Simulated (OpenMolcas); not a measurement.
# H2CO (formaldehyde): a chain of runs

We compute a single-point energy (UHF/STO-3G), then a single-point energy (CASSCF(4,4)/STO-3G), then the energy (CASPT2(4,4)/STO-3G), then the energy (SC-NEVPT2(4,4)/STO-3G), then the energy (MRCI(4,4)/STO-3G) of H2CO (formaldehyde). 

The results are computed with OpenMolcas 26.06.

2 further runs of the same task are left out: 1 for a known fault of the program, 1 that didn't finish.

**1. Starting point**

H2CO: 4 atoms, total charge 0, spin state singlet. As SMILES, `C=O`. The C1–O2 distance was set to 1.793 Å, away from the relaxed value.

Bond lengths: C1–H3 1.109 Å, C1–H4 1.109 Å. Angles: H3–C1–H4 116.0°. A long bond or contact: C1–O2 1.793 Å.

**2. The energy at UHF/STO-3G (run 1)**

step1.input reads:

```
&gateway
  baslib
  $CurrDir
  coord
  4
  angstrom
  C       -0.350172      -0.275478      -0.405567
  O        0.692000       0.544400       0.801300
  H       -0.892172       0.286422      -1.192767
  H       -0.491672      -1.375178      -0.409767
  basis
  STO-3G
  group
  NoSym

&seward

&scf
  uhf
  scramble
  0.25
  prorbitals
  1 1
```

The basis set STO-3G is read from a file made from the Basis Set Exchange's data (not shown).

Command:

```
export MOLCAS_MEM=1860
pymolcas step1.input > step1.log
```

Standard output:

```text
--- Start Module: gateway ---
[...]
--- Stop Module: gateway /rc=_RC_ALL_IS_WELL_ ---
--- Start Module: seward ---
[...]
      Basis functions           12
--- Stop Module: seward /rc=_RC_ALL_IS_WELL_ ---
--- Start Module: scf ---
[...]
       Convergence after  65 Iterations
[...]
::    Total SCF energy                               -112.1679249427
[...]
      Total spin, S                                     0.7419490540
[...]
      Total electronic charge=   16.000000
      Total            charge=   -0.000000
[...]
      Dipole Moment (debye):
      Origin of the operator (angstrom)=    0.1823    0.1434    0.2111
                   X= -7.7143E-01               Y= -6.0687E-01               Z= -8.9332E-01           Total=  1.3272E+00
      Quadrupole Moment (debye*angstrom):
[...]
--- Stop Module: scf /rc=_RC_ALL_IS_WELL_ ---
[...]
```

Wall time 2.8 s (1 thread of Arm Neoverse V1, shared host); peak memory 0.37 GiB.

**3. A single-point energy at CASSCF(4,4)/STO-3G (run 2)**

step2.inp reads:

```
&gateway
 baslib=$CurrDir
 coord
 4
 angstrom
 C       -0.350172      -0.275478      -0.405567
 O        0.692000       0.544400       0.801300
 H       -0.892172       0.286422      -1.192767
 H       -0.491672      -1.375178      -0.409767
 basis=STO-3G
 group=NoSym

&seward

&rasscf
 fileorb=$CurrDir/step1.UnaOrb
 spin=1
 nactel=4 0 0
 inactive=6
 ras2=4
 orblisting=Nothing
```

The basis set STO-3G is read from a file made from the Basis Set Exchange's data (not shown).

Command:

```
export MOLCAS_MEM=1860
pymolcas step2.inp > step2.log
```

Standard output:

```text
--- Start Module: gateway ---
[...]
--- Stop Module: gateway /rc=_RC_ALL_IS_WELL_ ---
--- Start Module: seward ---
[...]
      Basis functions           12
--- Stop Module: seward /rc=_RC_ALL_IS_WELL_ ---
--- Start Module: rasscf ---
[...]
      Number of active orbitals                  4
[...]
      Spin quantum number                      0.0
[...]
      Active orbitals                            4
[...]
      Number of CSFs                            20
[...]
      Number of root(s) required                 1
[...]
      Convergence after  9 iterations
[...]
      printout of CI-coefficients larger than  0.05 for root  1
      energy=    -112.324328
      conf/sym  1111     Coeff  Weight
             1  2200  -0.82304 0.67740
             8  2002   0.46389 0.21519
            10  udud  -0.22108 0.04888
            12  0220   0.18104 0.03278
            20  0022  -0.15386 0.02367
      Natural orbitals and occupation numbers for root  1
      sym 1:   1.836387   1.470567   0.164299   0.528748
      ************************************************************************************************************************
      *                                                    Final results                                                     *
[...]
::    RASSCF root number  1 Total energy:   -112.32432829
[...]
      Total electronic charge=   16.000000
      Total            charge=   -0.000000
[...]
      Dipole Moment (debye):
      Origin of the operator (angstrom)=    0.1823    0.1434    0.2111
                   X= -5.2560E-01               Y= -4.1345E-01               Z= -6.0862E-01           Total=  9.0422E-01
      Quadrupole Moment (debye*angstrom):
[...]
--- Stop Module: rasscf /rc=_RC_ALL_IS_WELL_ ---
[...]
```

Run time: 1.7 s. Hardware: 1 thread of Arm Neoverse V1, shared host; peak memory 0.37 GiB.

**4. The energy at CASPT2(4,4)/STO-3G (run 3)**

step3.inp reads:

```
&GATEWAY
 BASLIB
 $CurrDir
 COORD
 4
 angstrom
 C       -0.350172      -0.275478      -0.405567
 O        0.692000       0.544400       0.801300
 H       -0.892172       0.286422      -1.192767
 H       -0.491672      -1.375178      -0.409767
 BASIS
 STO-3G
 GROUP
 NoSym

&SEWARD

&RASSCF
 FILEORB
 $CurrDir/step2.RasOrb
 SPIN
 1
 NACTEL
 4 0 0
 INACTIVE
 6
 RAS2
 4
 ORBLISTING
 Nothing

&CASPT2
 IMAGINARY
 0.1
 FROZEN
 2
```

The basis set STO-3G is read from a file made from the Basis Set Exchange's data (not shown).

Command:

```
export MOLCAS_MEM=1860
pymolcas step3.inp > step3.log
```

Standard output:

```text
--- Start Module: gateway ---
[...]
--- Stop Module: gateway /rc=_RC_ALL_IS_WELL_ ---
[...]
      Basis functions           12
[...]
--- Start Module: rasscf ---
[...]
      Number of active orbitals                  4
[...]
      Spin quantum number                      0.0
[...]
      Active orbitals                            4
[...]
      Number of CSFs                            20
[...]
      Number of root(s) required                 1
[...]
      Convergence after  4 iterations
[...]
      printout of CI-coefficients larger than  0.05 for root  1
      energy=    -112.324328
      conf/sym  1111     Coeff  Weight
             1  2200  -0.82304 0.67740
             8  2002   0.46389 0.21519
            10  udud  -0.22108 0.04888
            12  0220   0.18104 0.03278
            20  0022  -0.15386 0.02367
      Natural orbitals and occupation numbers for root  1
      sym 1:   1.836388   1.470567   0.164298   0.528747
      ************************************************************************************************************************
      *                                                    Final results                                                     *
[...]
::    RASSCF root number  1 Total energy:   -112.32432829
[...]
      Total electronic charge=   16.000000
      Total            charge=   -0.000000
[...]
      Dipole Moment (debye):
      Origin of the operator (angstrom)=    0.1823    0.1434    0.2111
                   X= -5.2560E-01               Y= -4.1346E-01               Z= -6.0863E-01           Total=  9.0423E-01
      Quadrupole Moment (debye*angstrom):
[...]
--- Stop Module: rasscf /rc=_RC_ALL_IS_WELL_ ---
--- Start Module: caspt2 ---
[...]
 ###    WARNING: User changed nr of frozen orbitals.                         ###
 ###############################################################################
[...]
      E2 (Variational):          -0.0342454864
      Total energy:            -112.3585737801
[...]
      Reference weight:           0.98513
[...]
::    CASPT2 Root  1     Total energy:   -112.35857378
[...]
--- Stop Module: caspt2 /rc=_RC_ALL_IS_WELL_ ---
[...]
```

Wall time 1.8 s (1 thread of Arm Neoverse V1, shared host); peak memory 0.37 GiB.

**5. The energy at SC-NEVPT2(4,4)/STO-3G (run 4)**

step4.inp reads:

```
* CH2O NEVPT2
&GATEWAY
BasLib = $CurrDir
Coord
4
angstrom
C       -0.350172      -0.275478      -0.405567
O        0.692000       0.544400       0.801300
H       -0.892172       0.286422      -1.192767
H       -0.491672      -1.375178      -0.409767
Basis = STO-3G
Group = NoSym
&SEWARD
&RASSCF
FileOrb = $CurrDir/step2.RasOrb
Spin = 1
Nactel = 4 0 0
Inactive = 6
Ras2 = 4
OrbListing = Nothing
&CASPT2
SC-NEVPT2
Frozen = 2
```

The basis set STO-3G is read from a file made from the Basis Set Exchange's data (not shown).

Command:

```
export MOLCAS_MEM=1860
pymolcas step4.inp > step4.log
```

Standard output:

```text
--- Start Module: gateway ---
[...]
--- Stop Module: gateway /rc=_RC_ALL_IS_WELL_ ---
[...]
      Basis functions           12
[...]
--- Start Module: rasscf ---
[...]
      Number of active orbitals                  4
[...]
      Spin quantum number                      0.0
[...]
      Active orbitals                            4
[...]
      Number of CSFs                            20
[...]
      Number of root(s) required                 1
[...]
      Convergence after  4 iterations
[...]
      printout of CI-coefficients larger than  0.05 for root  1
      energy=    -112.324328
      conf/sym  1111     Coeff  Weight
             1  2200  -0.82304 0.67740
             8  2002   0.46389 0.21519
            10  udud  -0.22108 0.04888
            12  0220   0.18104 0.03278
            20  0022  -0.15386 0.02367
      Natural orbitals and occupation numbers for root  1
      sym 1:   1.836388   1.470567   0.164298   0.528747
      ************************************************************************************************************************
      *                                                    Final results                                                     *
[...]
::    RASSCF root number  1 Total energy:   -112.32432829
[...]
      Total electronic charge=   16.000000
      Total            charge=   -0.000000
[...]
      Dipole Moment (debye):
      Origin of the operator (angstrom)=    0.1823    0.1434    0.2111
                   X= -5.2560E-01               Y= -4.1346E-01               Z= -6.0863E-01           Total=  9.0423E-01
      Quadrupole Moment (debye*angstrom):
[...]
--- Stop Module: rasscf /rc=_RC_ALL_IS_WELL_ ---
--- Start Module: caspt2 ---
[...]
 ###    WARNING: User changed nr of frozen orbitals.                         ###
 ###############################################################################
[...]
      E2 (Variational):          -0.0332852336
[...]
      E2 (Variational):          -0.0330548977
      Total energy:            -112.3573831914
[...]
      Reference weight:           0.98621
[...]
::    SC-NEVPT2 Root  1     Total energy:   -112.35738319
[...]
--- Stop Module: caspt2 /rc=_RC_ALL_IS_WELL_ ---
[...]
```

It took 1.9 s on 1 thread of Arm Neoverse V1, shared host; peak memory 0.37 GiB.

**6. The energy at MRCI(4,4)/STO-3G (run 5)**

step5.inp reads:

```
&GATEWAY
BasLib=$CurrDir
Coord
4
angstrom
C       -0.350172      -0.275478      -0.405567
O        0.692000       0.544400       0.801300
H       -0.892172       0.286422      -1.192767
H       -0.491672      -1.375178      -0.409767
Basis=STO-3G
Group=NoSym
&SEWARD
&RASSCF
FileOrb=$CurrDir/step2.RasOrb
Spin=1
Nactel=4 0 0
Inactive=6
Ras2=4
OrbListing=Nothing
&MOTRA
LumOrb
Frozen=2
&GUGA
Electrons=12
Spin=1
Inactive=4
Active=4
CIAll=1
&MRCI
SDCI
```

The basis set STO-3G is read from a file made from the Basis Set Exchange's data (not shown).

Command:

```
export MOLCAS_MEM=1860
pymolcas step5.inp > step5.log
```

Standard output:

```text
--- Start Module: gateway ---
[...]
--- Stop Module: gateway /rc=_RC_ALL_IS_WELL_ ---
[...]
      Basis functions           12
[...]
      Number of active orbitals                  4
[...]
      Spin quantum number                      0.0
[...]
      Active orbitals                            4
[...]
      Number of CSFs                            20
[...]
      Number of root(s) required                 1
[...]
      Convergence after  4 iterations
[...]
      printout of CI-coefficients larger than  0.05 for root  1
      energy=    -112.324328
      conf/sym  1111     Coeff  Weight
             1  2200  -0.82304 0.67740
             8  2002   0.46389 0.21519
            10  udud  -0.22108 0.04888
            12  0220   0.18104 0.03278
            20  0022  -0.15386 0.02367
      Natural orbitals and occupation numbers for root  1
      sym 1:   1.836388   1.470567   0.164298   0.528747
      ************************************************************************************************************************
      *                                                    Final results                                                     *
[...]
::    RASSCF root number  1 Total energy:   -112.32432829
[...]
      Dipole Moment (debye):
      Origin of the operator (angstrom)=    0.1823    0.1434    0.2111
                   X= -5.2560E-01               Y= -4.1346E-01               Z= -6.0863E-01           Total=  9.0423E-01
      Quadrupole Moment (debye*angstrom):
[...]
      *** WARNING: Default frozen orbitals is overwritten by user input.
      *** Default values:   2
[...]
--- Start Module: guga ---
[...]
--- Stop Module: guga /rc=_RC_ALL_IS_WELL_ ---
--- Start Module: mrci ---
[...]
       (But an ACPF correction will be computed)
       USE THE DEFAULT ACPF G-VALUE GFAC=  0.16666666666666666
[...]
                      CI ENERGY:  -112.37338091
[...]
                ACPF CORRECTION:    -0.00134008
[...]
      Total electronic charge=   16.000000
      Total            charge=   -0.000000
[...]
     ACPF CORRECTION:     -0.00134008
[...]
  CI State   1     Total energy:   -112.37338091     QDav:     -0.00161693     QACPF:     -0.00134008
[...]
--- Stop Module: mrci /rc=_RC_ALL_IS_WELL_ ---
[...]
```

It took 2.3 s on 1 thread of Arm Neoverse V1, shared host; peak memory 0.37 GiB.

**7. What came out**

| quantity | value |
| --- | --- |
| run 1, UHF/STO-3G: total energy | -112.16792 Eh |
| run 1, UHF/STO-3G: dipole moment | 1.33 D |
| run 1, UHF/STO-3G: HOMO energy | -8.85 eV |
| run 1, UHF/STO-3G: LUMO energy | 6.49 eV |
| run 1, UHF/STO-3G: HOMO–LUMO gap | 15.34 eV |
| run 1, UHF/STO-3G: ⟨S²⟩ | 1.292 |
| run 2, CASSCF(4,4)/STO-3G: total energy | -112.32433 Eh |
| run 2, CASSCF(4,4)/STO-3G: dipole moment (CASSCF density) | 0.90 D |
| run 3, CASPT2(4,4)/STO-3G: total energy | -112.35857 Eh |
| run 3, CASPT2(4,4)/STO-3G: dipole moment (CASSCF density) | 0.90 D |
| run 4, SC-NEVPT2(4,4)/STO-3G: total energy | -112.35738 Eh |
| run 4, SC-NEVPT2(4,4)/STO-3G: dipole moment (CASSCF density) | 0.90 D |
| run 5, MRCI(4,4)/STO-3G: total energy | -112.37338 Eh |
| run 5, MRCI(4,4)/STO-3G: dipole moment (CASSCF density) | 0.90 D |

**Reading.** ⟨S²⟩ (run 1, UHF/STO-3G) is 1.29 where a pure singlet has 0.00: the reference is spin-contaminated. Mulliken charges (run 1, UHF/STO-3G) run from -0.07 on O2 to +0.06 on H3. Mulliken charges (run 2, CASSCF(4,4)/STO-3G) run from -0.08 on C1 to +0.06 on H3; they depend strongly on the basis. Mulliken charges (run 3, CASPT2(4,4)/STO-3G) of the CASSCF density run from -0.08 on C1 to +0.06 on H3; they depend strongly on the basis. Mulliken charges (run 4, SC-NEVPT2(4,4)/STO-3G) of the CASSCF density run from -0.08 on C1 to +0.06 on H3. Mulliken charges (run 5, MRCI(4,4)/STO-3G) of the CASSCF density run from -0.08 on C1 to +0.06 on H3; they depend strongly on the basis.
